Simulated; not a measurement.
We consider rock-salt SrTe, described by r²SCAN (PAW).

Run with plane-wave cutoff 600 eV, 10×10×10 k mesh, scalar-relativistic PAW data made under PBE.

Computed at the level's own relaxed cell.

Task: Predict the elastic constant C11, Voigt–Reuss–Hill bulk modulus, Young modulus, elastic constant C44 and elastic constant C12.

Result: 
- elastic constant C11: 82.3 GPa
- Voigt–Reuss–Hill bulk modulus: 34.9 GPa
- Young modulus: 55.4 GPa
- elastic constant C44: 16.3 GPa
- elastic constant C12: 11.2 GPa

Elastic constants are with the ions relaxed.

Spin–orbit coupling is not included.

Computing time: roughly 4 core-minutes.
